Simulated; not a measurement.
# H3O2P: interaction energy of a dimer with the counterpoise correction

How strongly do two molecules of H3O2P bind, and how much of that is basis error? Wanted for H3O2P: the interaction energy of a dimer with the counterpoise correction. SMILES: OPO.

All numbers are computed with an electronic-structure code through its Python package. Level of theory: MP2/def2-SVP.

### Step 1. The structure

Bond lengths: O1–P2 1.614 Å, P2–O3 1.586 Å, O1–H4 0.982 Å, P2–H5 1.408 Å, O3–H6 0.961 Å. Angles: O1–P2–O3 92.5°, O1–P2–H5 101.2°, O3–P2–H5 98.8°, P2–O1–H4 104.9°, P2–O3–H6 109.5°.

The script holds or builds the structure itself.

### Step 2. The code

Contents of dimer_h3o2p.py:

```python
"""Binding of a H3O2P dimer at a trial geometry."""

import dft as az

params = {
    "basis_set": "def2-SVP",
    "method": "mp2",
}

FIRST = [
    ("O", (-0.5988, -0.7755, -0.391)),
    ("P", (0.3963, 0.4915, -0.49)),
    ("O", (1.0846, 0.1469, 0.8962)),
    ("H", (-1.1175, -0.7549, -1.2249)),
    ("H", (-0.4449, 1.5343, -0.0581)),
    ("H", (0.6803, -0.6422, 1.2678)),
]
SECOND = [
    ("O", (-3.7602, -2.8659, -0.1981)),
    ("P", (-2.8617, -3.3365, 1.0575)),
    ("O", (-3.1818, -2.0136, 1.8708)),
    ("H", (-3.7143, -3.6121, -0.8352)),
    ("H", (-1.5694, -3.0045, 0.6086)),
    ("H", (-3.7578, -1.4477, 1.3492)),
]

def energy(atoms, ghosts=()):
    molecule = az.Crystal.molecule()
    for symbol, xyz in atoms:
        molecule = molecule.atom(symbol, xyz)
    calc = (
        molecule.calculation()
        .basis(gaussian=params["basis_set"])
        .correlation(params["method"])
    )
    deck = calc.input()
    if ghosts:
        deck = deck.set(az.key.basis.gaussian.ghost_atoms, [{"symbol": s, "position_ang": list(xyz)} for s, xyz in ghosts])
    return az.Session.from_dict(deck).plan().execute().report["free_energy_ev"]

# monomers in their own basis and in the basis of the dimer
both = energy(FIRST + SECOND)
alone = energy(FIRST) + energy(SECOND)
ghosted = energy(FIRST, SECOND) + energy(SECOND, FIRST)
print(f"dimer {both:.6f} eV")
print(f"interaction, uncorrected   {23.060548 * (both - alone):8.3f} kcal/mol")
print(f"interaction, counterpoise  {23.060548 * (both - ghosted):8.3f} kcal/mol")
print(f"basis-set superposition    {23.060548 * (alone - ghosted):8.3f} kcal/mol")
```

### Step 3. The calls as engine input

The package turns the script's settings into the engine's input (first run):

```yaml
crystal:
  periodic: [false, false, false]
  atoms:
    - { symbol: O, position_ang: [-0.5988, -0.7755, -0.391] }
    - { symbol: P, position_ang: [0.3963, 0.4915, -0.49] }
    - { symbol: O, position_ang: [1.0846, 0.1469, 0.8962] }
    - { symbol: H, position_ang: [-1.1175, -0.7549, -1.2249] }
    - { symbol: H, position_ang: [-0.4449, 1.5343, -0.0581] }
    - { symbol: H, position_ang: [0.6803, -0.6422, 1.2678] }
    - { symbol: O, position_ang: [-3.7602, -2.8659, -0.1981] }
    - { symbol: P, position_ang: [-2.8617, -3.3365, 1.0575] }
    - { symbol: O, position_ang: [-3.1818, -2.0136, 1.8708] }
    - { symbol: H, position_ang: [-3.7143, -3.6121, -0.8352] }
    - { symbol: H, position_ang: [-1.5694, -3.0045, 0.6086] }
    - { symbol: H, position_ang: [-3.7578, -1.4477, 1.3492] }
basis:
  gaussian:
    orbitals: def2-SVP
correlation:
  method: mp2
```

### Step 4. The run

Started as:

```
python dimer_h3o2p.py
```

Standard output:

```text
dimer -26801.713556 eV
interaction, uncorrected     -0.877 kcal/mol
interaction, counterpoise     0.625 kcal/mol
basis-set superposition       1.502 kcal/mol
```

It took 5.5 s on 1 thread of Arm Neoverse V2, shared host; peak memory 0.29 GiB.

### Step 5. Inputs of later runs

The engine's inputs for some of the other runs:

Run 2, against run 1:

```diff
@@ -10,6 +9,0 @@
-    - { symbol: O, position_ang: [-3.7602, -2.8659, -0.1981] }
-    - { symbol: P, position_ang: [-2.8617, -3.3365, 1.0575] }
-    - { symbol: O, position_ang: [-3.1818, -2.0136, 1.8708] }
-    - { symbol: H, position_ang: [-3.7143, -3.6121, -0.8352] }
-    - { symbol: H, position_ang: [-1.5694, -3.0045, 0.6086] }
-    - { symbol: H, position_ang: [-3.7578, -1.4477, 1.3492] }
```

Run 4, against run 1:

```diff
@@ -10,6 +9,0 @@
-    - { symbol: O, position_ang: [-3.7602, -2.8659, -0.1981] }
-    - { symbol: P, position_ang: [-2.8617, -3.3365, 1.0575] }
-    - { symbol: O, position_ang: [-3.1818, -2.0136, 1.8708] }
-    - { symbol: H, position_ang: [-3.7143, -3.6121, -0.8352] }
-    - { symbol: H, position_ang: [-1.5694, -3.0045, 0.6086] }
-    - { symbol: H, position_ang: [-3.7578, -1.4477, 1.3492] }
@@ -18,0 +13,7 @@
+    ghost_atoms:
+      - { symbol: O, position_ang: [-3.7602, -2.8659, -0.1981] }
+      - { symbol: P, position_ang: [-2.8617, -3.3365, 1.0575] }
+      - { symbol: O, position_ang: [-3.1818, -2.0136, 1.8708] }
+      - { symbol: H, position_ang: [-3.7143, -3.6121, -0.8352] }
+      - { symbol: H, position_ang: [-1.5694, -3.0045, 0.6086] }
+      - { symbol: H, position_ang: [-3.7578, -1.4477, 1.3492] }
```

Run 5, against run 1:

```diff
@@ -4,6 +3,0 @@
-    - { symbol: O, position_ang: [-0.5988, -0.7755, -0.391] }
-    - { symbol: P, position_ang: [0.3963, 0.4915, -0.49] }
-    - { symbol: O, position_ang: [1.0846, 0.1469, 0.8962] }
-    - { symbol: H, position_ang: [-1.1175, -0.7549, -1.2249] }
-    - { symbol: H, position_ang: [-0.4449, 1.5343, -0.0581] }
-    - { symbol: H, position_ang: [0.6803, -0.6422, 1.2678] }
@@ -18,0 +13,7 @@
+    ghost_atoms:
+      - { symbol: O, position_ang: [-0.5988, -0.7755, -0.391] }
+      - { symbol: P, position_ang: [0.3963, 0.4915, -0.49] }
+      - { symbol: O, position_ang: [1.0846, 0.1469, 0.8962] }
+      - { symbol: H, position_ang: [-1.1175, -0.7549, -1.2249] }
+      - { symbol: H, position_ang: [-0.4449, 1.5343, -0.0581] }
+      - { symbol: H, position_ang: [0.6803, -0.6422, 1.2678] }
```

### Step 6. The runs side by side

From the records of these 5 runs:

| run | system | ghost atoms | energy (eV) | iterations in all | CPU time (s) |
| --- | --- | --- | --- | --- | --- |
| 1 | H6O4P2 | not set | -26801.7136 | 11 | 2.3 |
| 2 | H3O2P | not set | -13400.8378 | 11 | 0.28 |
| 3 | H3O2P | not set | -13400.8377 | 11 | 0.28 |
| 4 | H3O2P | a list of 6 | -13400.8839 | 12 | 1.1 |
| 5 | H3O2P | a list of 6 | -13400.8568 | 12 | 1.1 |

Totals carry meaning only in balanced differences at one level of theory.

### Step 7. Results

```
                        quantity            value
 interaction energy, uncorrected  -0.877 kcal/mol
interaction energy, counterpoise   0.625 kcal/mol
                   runs compared                5
```

What this shows: The counterpoise correction turns the binding into repulsion: what looked like attraction was the basis set's error. Uncorrected it is -0.877 kcal/mol, with the counterpoise correction 0.625 kcal/mol; the difference, 1.50 kcal/mol, is the superposition error. The sign changes with the correction, so this basis doesn't settle it. Total energies depend on the basis set; only differences at equal settings carry meaning. The dimer is a generated trial pose of unrelaxed monomers, not a minimum, so the figure is no binding energy, and the basis set is small.
